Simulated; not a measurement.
C3H7FO2, SMILES `CCOC(O)F` at its PBE0-D4/def2-TZVP geometry, where that method's forces vanish. Charge 0, multiplicity 1.

```xyz
13

C     0.3009   -0.9366   -1.2751
C     0.3133    0.5269   -0.8926
O     0.6163    0.7549    0.4776
C    -0.4459    0.6673    1.3405
O    -0.7601   -0.6129    1.7124
F    -0.0736    1.3857    2.4386
H     1.2533   -1.4059   -1.0191
H    -0.5005   -1.4767   -0.7699
H     0.1549   -1.0322   -2.3541
H    -0.6467    1.0003   -1.1363
H     1.0903    1.0585   -1.4450
H    -1.3582    1.1134    0.9269
H     0.0560   -1.0426    1.9962
```

Q: What forces (eV/Å) does ωB97M-V/def2-TZVPP give on these atoms? (Estimate.)

A: The calculation gave: 
```
C1  -0.004 -0.195 -0.046
C2  -0.052  0.171 -0.251
O3   0.193  0.002  0.093
C4  -0.274  0.178 -0.169
O5   0.019 -0.234  0.064
F6   0.053  0.092  0.179
H7  -0.068  0.041 -0.012
H8   0.059  0.044 -0.036
H9   0.010  0.007  0.083
H10  0.078 -0.037  0.022
H11 -0.073 -0.049  0.043
H12  0.093 -0.036  0.037
H13 -0.034  0.017 -0.009
```

Wall-clock times of runs on this molecule (13 atoms): PBE0-D4/def2-TZVPP single point, 1.4 s; wB97M-V/def2-TZVPP single point, 2.2 s; PBE0-D4/def2-TZVP relaxation, 6 s. They ran on one NVIDIA H100 GPU, with 2 threads of AMD EPYC 7R13. The hosts and some GPUs were shared, and the program was a development build.
